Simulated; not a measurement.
## Molecular dynamics of CHO₃

input.yaml

```yaml
crystal:
  periodic: [false, false, false]
  atoms:
    - { symbol: O, position_ang: [0.814578, -1.218484, 0.822921] }
    - { symbol: C, position_ang: [0.047401, -0.353356, 0.155845] }
    - { symbol: O, position_ang: [-1.161611, -0.770859, -0.214919] }
    - { symbol: O, position_ang: [0.553962, 0.964597, -0.125673] }
    - { symbol: H, position_ang: [-0.254329, 1.378102, -0.638175] }
magnetization:
  spin_polarized: true
  initial_magnetization: 1
basis:
  gaussian: { orbitals: STO-3G }
hamiltonian:
  xc: revpbe
md:
  timestep: 1.0
  n_steps: 266
  ensemble: nvt_langevin
  temperature: 500.0
  initial_velocities: maxwell_boltzmann
  seed: 333391
  friction: 0.01
```

Command:

```bash
$ dft run input.yaml --threads 1 --pin off --max-ram 2048MiB --backend cpu --events-out ev --progress --plain --runs-dir out
```

It starts from a relaxed structure.

Output, in part (one step line in 3, the closing report, with atoms numbered from 0):

```
md step     0: t =     0.00 fs  T =   400.0 K  F+E_penalty+E_count = -7093.37232409 eV  E_kin = 0.258520 eV  (121 SCF iters)
md step     3: t =     3.00 fs  T =   283.9 K  F+E_penalty+E_count = -7093.30878517 eV  E_kin = 0.183503 eV  (32 SCF iters)
md step     6: t =     6.00 fs  T =   143.3 K  F+E_penalty+E_count = -7093.24194753 eV  E_kin = 0.092626 eV  (32 SCF iters)
md step     9: t =     9.00 fs  T =   204.4 K  F+E_penalty+E_count = -7093.26540249 eV  E_kin = 0.132099 eV  (32 SCF iters)
md step    12: t =    12.00 fs  T =   292.4 K  F+E_penalty+E_count = -7093.33339835 eV  E_kin = 0.188979 eV  (32 SCF iters)
md step    15: t =    15.00 fs  T =   359.6 K  F+E_penalty+E_count = -7093.33905190 eV  E_kin = 0.232422 eV  (32 SCF iters)
md step    18: t =    18.00 fs  T =   244.3 K  F+E_penalty+E_count = -7093.29352466 eV  E_kin = 0.157862 eV  (33 SCF iters)
md step    21: t =    21.00 fs  T =   198.5 K  F+E_penalty+E_count = -7093.26721084 eV  E_kin = 0.128297 eV  (33 SCF iters)
md step    24: t =    24.00 fs  T =   320.9 K  F+E_penalty+E_count = -7093.28510989 eV  E_kin = 0.207391 eV  (33 SCF iters)
md step    27: t =    27.00 fs  T =   337.5 K  F+E_penalty+E_count = -7093.27032429 eV  E_kin = 0.218130 eV  (33 SCF iters)
md step    30: t =    30.00 fs  T =   432.1 K  F+E_penalty+E_count = -7093.23154428 eV  E_kin = 0.279289 eV  (34 SCF iters)
md step    33: t =    33.00 fs  T =   327.1 K  F+E_penalty+E_count = -7093.20373337 eV  E_kin = 0.211433 eV  (32 SCF iters)
md step    36: t =    36.00 fs  T =   270.9 K  F+E_penalty+E_count = -7093.19814424 eV  E_kin = 0.175091 eV  (32 SCF iters)
md step    39: t =    39.00 fs  T =   316.8 K  F+E_penalty+E_count = -7093.20652748 eV  E_kin = 0.204720 eV  (32 SCF iters)
md step    42: t =    42.00 fs  T =   257.1 K  F+E_penalty+E_count = -7093.17145876 eV  E_kin = 0.166184 eV  (32 SCF iters)
md step    45: t =    45.00 fs  T =   323.9 K  F+E_penalty+E_count = -7093.16389898 eV  E_kin = 0.209344 eV  (32 SCF iters)
md step    48: t =    48.00 fs  T =   456.0 K  F+E_penalty+E_count = -7093.21159491 eV  E_kin = 0.294687 eV  (32 SCF iters)
md step    51: t =    51.00 fs  T =   506.0 K  F+E_penalty+E_count = -7093.22910859 eV  E_kin = 0.326997 eV  (32 SCF iters)
md step    54: t =    54.00 fs  T =   494.5 K  F+E_penalty+E_count = -7093.26065105 eV  E_kin = 0.319573 eV  (33 SCF iters)
md step    57: t =    57.00 fs  T =   582.4 K  F+E_penalty+E_count = -7093.30025642 eV  E_kin = 0.376386 eV  (32 SCF iters)
md step    60: t =    60.00 fs  T =   617.8 K  F+E_penalty+E_count = -7093.28120163 eV  E_kin = 0.399306 eV  (34 SCF iters)
md step    63: t =    63.00 fs  T =   568.1 K  F+E_penalty+E_count = -7093.30692084 eV  E_kin = 0.367154 eV  (34 SCF iters)
md step    66: t =    66.00 fs  T =   489.7 K  F+E_penalty+E_count = -7093.22278699 eV  E_kin = 0.316471 eV  (34 SCF iters)
md step    69: t =    69.00 fs  T =   326.5 K  F+E_penalty+E_count = -7093.19771031 eV  E_kin = 0.211046 eV  (34 SCF iters)
md step    72: t =    72.00 fs  T =   368.6 K  F+E_penalty+E_count = -7093.21844561 eV  E_kin = 0.238215 eV  (34 SCF iters)
md step    75: t =    75.00 fs  T =   268.1 K  F+E_penalty+E_count = -7093.18454702 eV  E_kin = 0.173241 eV  (34 SCF iters)
md step    78: t =    78.00 fs  T =   219.4 K  F+E_penalty+E_count = -7093.16971393 eV  E_kin = 0.141798 eV  (34 SCF iters)
md step    81: t =    81.00 fs  T =   229.2 K  F+E_penalty+E_count = -7093.18949565 eV  E_kin = 0.148104 eV  (33 SCF iters)
md step    84: t =    84.00 fs  T =   248.7 K  F+E_penalty+E_count = -7093.20339867 eV  E_kin = 0.160712 eV  (34 SCF iters)
md step    87: t =    87.00 fs  T =   401.6 K  F+E_penalty+E_count = -7093.24396587 eV  E_kin = 0.259550 eV  (33 SCF iters)
md step    90: t =    90.00 fs  T =   393.2 K  F+E_penalty+E_count = -7093.27427491 eV  E_kin = 0.254132 eV  (33 SCF iters)
md step    93: t =    93.00 fs  T =   393.9 K  F+E_penalty+E_count = -7093.24505118 eV  E_kin = 0.254554 eV  (32 SCF iters)
md step    96: t =    96.00 fs  T =   355.3 K  F+E_penalty+E_count = -7093.28010198 eV  E_kin = 0.229646 eV  (32 SCF iters)
md step    99: t =    99.00 fs  T =   288.8 K  F+E_penalty+E_count = -7093.27974770 eV  E_kin = 0.186676 eV  (33 SCF iters)
md step   102: t =   102.00 fs  T =   183.3 K  F+E_penalty+E_count = -7093.25558833 eV  E_kin = 0.118492 eV  (32 SCF iters)
md step   105: t =   105.00 fs  T =   196.1 K  F+E_penalty+E_count = -7093.23633498 eV  E_kin = 0.126717 eV  (33 SCF iters)
md step   108: t =   108.00 fs  T =   212.6 K  F+E_penalty+E_count = -7093.21690354 eV  E_kin = 0.137408 eV  (32 SCF iters)
md step   111: t =   111.00 fs  T =   292.8 K  F+E_penalty+E_count = -7093.24277131 eV  E_kin = 0.189229 eV  (32 SCF iters)
md step   114: t =   114.00 fs  T =   376.8 K  F+E_penalty+E_count = -7093.23221168 eV  E_kin = 0.243510 eV  (32 SCF iters)
md step   117: t =   117.00 fs  T =   146.7 K  F+E_penalty+E_count = -7093.10801262 eV  E_kin = 0.094790 eV  (32 SCF iters)
md step   120: t =   120.00 fs  T =   174.1 K  F+E_penalty+E_count = -7093.11959884 eV  E_kin = 0.112527 eV  (32 SCF iters)
md step   123: t =   123.00 fs  T =   487.3 K  F+E_penalty+E_count = -7093.30198078 eV  E_kin = 0.314925 eV  (32 SCF iters)
md step   126: t =   126.00 fs  T =   353.2 K  F+E_penalty+E_count = -7093.21921904 eV  E_kin = 0.228299 eV  (33 SCF iters)
md step   129: t =   129.00 fs  T =   384.7 K  F+E_penalty+E_count = -7093.16693954 eV  E_kin = 0.248653 eV  (32 SCF iters)
md step   132: t =   132.00 fs  T =   537.3 K  F+E_penalty+E_count = -7093.20819538 eV  E_kin = 0.347261 eV  (33 SCF iters)
md step   135: t =   135.00 fs  T =   475.7 K  F+E_penalty+E_count = -7093.18591130 eV  E_kin = 0.307413 eV  (33 SCF iters)
md step   138: t =   138.00 fs  T =   683.5 K  F+E_penalty+E_count = -7093.27701007 eV  E_kin = 0.441773 eV  (34 SCF iters)
md step   141: t =   141.00 fs  T =   504.5 K  F+E_penalty+E_count = -7093.15417538 eV  E_kin = 0.326067 eV  (34 SCF iters)
md step   144: t =   144.00 fs  T =   270.5 K  F+E_penalty+E_count = -7093.02474820 eV  E_kin = 0.174822 eV  (34 SCF iters)
md step   147: t =   147.00 fs  T =   536.8 K  F+E_penalty+E_count = -7093.17301694 eV  E_kin = 0.346958 eV  (33 SCF iters)
md step   150: t =   150.00 fs  T =   548.7 K  F+E_penalty+E_count = -7093.16429157 eV  E_kin = 0.354653 eV  (35 SCF iters)
md step   153: t =   153.00 fs  T =   312.0 K  F+E_penalty+E_count = -7092.99410210 eV  E_kin = 0.201655 eV  (35 SCF iters)
md step   156: t =   156.00 fs  T =   493.3 K  F+E_penalty+E_count = -7093.13358233 eV  E_kin = 0.318839 eV  (35 SCF iters)
md step   159: t =   159.00 fs  T =   584.8 K  F+E_penalty+E_count = -7093.20702017 eV  E_kin = 0.377964 eV  (34 SCF iters)
md step   162: t =   162.00 fs  T =   504.2 K  F+E_penalty+E_count = -7093.15940858 eV  E_kin = 0.325870 eV  (34 SCF iters)
md step   165: t =   165.00 fs  T =   497.4 K  F+E_penalty+E_count = -7093.11783872 eV  E_kin = 0.321443 eV  (33 SCF iters)
md step   168: t =   168.00 fs  T =   463.9 K  F+E_penalty+E_count = -7093.07411156 eV  E_kin = 0.299830 eV  (32 SCF iters)
md step   171: t =   171.00 fs  T =   733.4 K  F+E_penalty+E_count = -7093.25405757 eV  E_kin = 0.474018 eV  (32 SCF iters)
md step   174: t =   174.00 fs  T =   555.7 K  F+E_penalty+E_count = -7093.18410806 eV  E_kin = 0.359169 eV  (31 SCF iters)
md step   177: t =   177.00 fs  T =   455.9 K  F+E_penalty+E_count = -7093.03998873 eV  E_kin = 0.294666 eV  (31 SCF iters)
md step   180: t =   180.00 fs  T =   420.2 K  F+E_penalty+E_count = -7093.02358514 eV  E_kin = 0.271607 eV  (31 SCF iters)
md step   183: t =   183.00 fs  T =   571.6 K  F+E_penalty+E_count = -7093.06460241 eV  E_kin = 0.369433 eV  (32 SCF iters)
md step   186: t =   186.00 fs  T =   611.4 K  F+E_penalty+E_count = -7093.11833574 eV  E_kin = 0.395122 eV  (32 SCF iters)
md step   189: t =   189.00 fs  T =   278.9 K  F+E_penalty+E_count = -7092.91532920 eV  E_kin = 0.180255 eV  (32 SCF iters)
md step   192: t =   192.00 fs  T =   150.7 K  F+E_penalty+E_count = -7092.87138265 eV  E_kin = 0.097385 eV  (32 SCF iters)
md step   195: t =   195.00 fs  T =   417.5 K  F+E_penalty+E_count = -7093.09477503 eV  E_kin = 0.269812 eV  (32 SCF iters)
md step   198: t =   198.00 fs  T =   584.6 K  F+E_penalty+E_count = -7093.17893095 eV  E_kin = 0.377796 eV  (32 SCF iters)
md step   201: t =   201.00 fs  T =   353.5 K  F+E_penalty+E_count = -7093.04679430 eV  E_kin = 0.228488 eV  (31 SCF iters)
md step   204: t =   204.00 fs  T =   365.1 K  F+E_penalty+E_count = -7093.09960271 eV  E_kin = 0.235963 eV  (32 SCF iters)
md step   207: t =   207.00 fs  T =   537.7 K  F+E_penalty+E_count = -7093.20416882 eV  E_kin = 0.347494 eV  (32 SCF iters)
md step   210: t =   210.00 fs  T =   570.1 K  F+E_penalty+E_count = -7093.23554081 eV  E_kin = 0.368430 eV  (33 SCF iters)
md step   213: t =   213.00 fs  T =   668.1 K  F+E_penalty+E_count = -7093.22906999 eV  E_kin = 0.431776 eV  (33 SCF iters)
md step   216: t =   216.00 fs  T =   486.4 K  F+E_penalty+E_count = -7093.09584779 eV  E_kin = 0.314349 eV  (33 SCF iters)
md step   219: t =   219.00 fs  T =   596.6 K  F+E_penalty+E_count = -7093.14449336 eV  E_kin = 0.385611 eV  (33 SCF iters)
md step   222: t =   222.00 fs  T =   645.9 K  F+E_penalty+E_count = -7093.17579397 eV  E_kin = 0.417450 eV  (35 SCF iters)
md step   225: t =   225.00 fs  T =   356.3 K  F+E_penalty+E_count = -7093.04018335 eV  E_kin = 0.230258 eV  (35 SCF iters)
md step   228: t =   228.00 fs  T =   289.6 K  F+E_penalty+E_count = -7093.03972609 eV  E_kin = 0.187192 eV  (37 SCF iters)
md step   231: t =   231.00 fs  T =   281.9 K  F+E_penalty+E_count = -7093.01975967 eV  E_kin = 0.182168 eV  (37 SCF iters)
md step   234: t =   234.00 fs  T =   333.9 K  F+E_penalty+E_count = -7093.05935408 eV  E_kin = 0.215828 eV  (107 SCF iters)
md step   237: t =   237.00 fs  T =   439.0 K  F+E_penalty+E_count = -7093.05867911 eV  E_kin = 0.283708 eV  (34 SCF iters)
md step   240: t =   240.00 fs  T =   242.7 K  F+E_penalty+E_count = -7092.91708423 eV  E_kin = 0.156830 eV  (33 SCF iters)
md step   243: t =   243.00 fs  T =   432.7 K  F+E_penalty+E_count = -7093.03565692 eV  E_kin = 0.279624 eV  (34 SCF iters)
md step   246: t =   246.00 fs  T =   694.9 K  F+E_penalty+E_count = -7093.23934172 eV  E_kin = 0.449120 eV  (34 SCF iters)
md step   249: t =   249.00 fs  T =   619.7 K  F+E_penalty+E_count = -7093.16686200 eV  E_kin = 0.400519 eV  (34 SCF iters)
md step   252: t =   252.00 fs  T =   740.7 K  F+E_penalty+E_count = -7093.27132420 eV  E_kin = 0.478715 eV  (32 SCF iters)
md step   255: t =   255.00 fs  T =   650.4 K  F+E_penalty+E_count = -7093.22358548 eV  E_kin = 0.420363 eV  (33 SCF iters)
md step   258: t =   258.00 fs  T =   674.5 K  F+E_penalty+E_count = -7093.15678667 eV  E_kin = 0.435943 eV  (32 SCF iters)
md step   261: t =   261.00 fs  T =   728.6 K  F+E_penalty+E_count = -7093.20365628 eV  E_kin = 0.470922 eV  (33 SCF iters)
md step   264: t =   264.00 fs  T =   448.4 K  F+E_penalty+E_count = -7093.07186513 eV  E_kin = 0.289830 eV  (32 SCF iters)
md step   266: t =   266.00 fs  T =   307.3 K  F+E_penalty+E_count = -7092.97667111 eV  E_kin = 0.198634 eV  (40 SCF iters)
Total energy: -7092.97668374 eV, -260.6620853352 hartree
Atom 0 at    -0.160026    -1.213646     1.262312 Å, force     0.701716     0.268907     0.429746 eV/Å
Atom 1 at    -0.235226    -0.428772     0.176095 Å, force     1.089711    -0.593695     0.885570 eV/Å
Atom 2 at    -1.220560    -0.903282    -0.559801 Å, force    -0.590061     0.574947    -1.070782 eV/Å
Atom 3 at     0.734985     0.661536    -0.108291 Å, force    -3.206865     0.225212    -0.748719 eV/Å
Atom 4 at    -0.031519     1.237952    -0.644021 Å, force     2.005499    -0.475371     0.504185 eV/Å
Dipole moment:    -0.014385     0.328627    -0.163118 e Å
```

The run went to its last step. A run of 0.27 ps of so small a system gives no equilibrium averages. Limits of this set-up: minimal basis.

The same pairs are bonded in the first frame and the last. Pairs count as bonded within 1.25 times the sum of covalent radii (0.12 Å more for H–H).

Last frame:

```xyz
5
Properties=species:S:1:pos:R:3
O -0.160 -1.214 1.262
C -0.235 -0.429 0.176
O -1.221 -0.903 -0.560
O 0.735 0.661 -0.108
H -0.032 1.238 -0.644
```

Time of the run: 3.8 min on 1 thread of Arm Neoverse V2 (shared host), peak memory 0.087 GiB.
